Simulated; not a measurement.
The input, for the program:

```yaml
crystal:
  periodic: [false, false, false]
  atoms:
    - {symbol: Mg, position_ang: [-0.084549, 0.000000, 0.000000]}
    - {symbol: H, position_ang: [1.019390, 0.000000, -1.415522]}
    - {symbol: H, position_ang: [1.019390, 0.000000, 1.415522]}
basis:
  gaussian: {orbitals: cc-pVQZ}
total_charge: 1
magnetization: {spin_polarized: false, initial_magnetization: 1}
correlation: {method: ccsdt, electrons: outside_noble_gas}
```

```sh
$ dft run in.yaml --threads 1 --pin off --events-out ev --progress --plain --max-ram 2393MiB
```

Output:

```
1338 factors; integrals over basis functions are off by at most 1.6e-7 eV
mean field evaluation 1: about -5452.7212 eV, gradient 5.7e0 eV
mean field evaluation 2: about -5452.7232 eV, gradient 5.7e0 eV
mean field evaluation 4: about -5452.9186 eV, gradient 2.0e-1 eV
mean field evaluation 8: about -5452.9190 eV, gradient 2.2e-6 eV
mean field evaluation 16: about -5453.1472 eV, gradient 1.9e-3 eV
mean field evaluation 32: about -5452.7212 eV, gradient 5.7e0 eV
mean field evaluation 64: about -5450.8082 eV, gradient 3.3e-2 eV
mean field -5453.14719857 eV, -200.3994632717 hartree, gradient 4.8e-6 eV, S^2 0.750000; 5 other end points of the search recorded, 0 dependent functions left out
determinant -5453.14719857 eV, -200.3994632717 hartree, with singles and doubles -5454.72401922 eV, -200.4574103615 hartree
determinant -5452.91903182 eV, -200.3910782983 hartree, with singles and doubles -5454.81470673 eV, -200.4607430660 hartree
determinant -5450.80818442 eV, -200.3135060870 hartree, with singles and doubles -5452.85407242 eV, -200.3886910842 hartree
determinant -5453.14719857 eV, -200.3994632717 hartree, with singles and doubles -5454.68878203 eV, -200.4561154186 hartree
determinant -5452.91903182 eV, -200.3910782983 hartree, with singles and doubles -5454.72278646 eV, -200.4573650586 hartree
determinant -5453.14719857 eV, -200.3994632717 hartree, with singles and doubles -5454.70553909 eV, -200.4567312294 hartree
determinant -5452.91903182 eV, -200.3910782983 hartree, with singles and doubles -5454.72454065 eV, -200.4574295236 hartree
mean field evaluation 96: about -5452.9190 eV, gradient 2.8e-2 eV
5 core orbitals not correlated: weight in the atoms' cores, before any rotation towards them, 1.000 or more for the frozen orbitals, at most 0.000 for the correlated occupied ones
reference -5452.91903182 eV, -200.3910782983 hartree; 2, 1 occupied and 112, 113 virtual orbitals, 1338 factors
Error: with its amplitudes the run needs 2.48 GiB of memory by its plan, which may be too low or too high, and 2.33 GiB are given
refused for memory
```

The run gave no result to rely on (out of memory).

Ran on 1 thread of Arm Neoverse V1, shared host: 64 s wall, 1.3 GiB peak host memory.
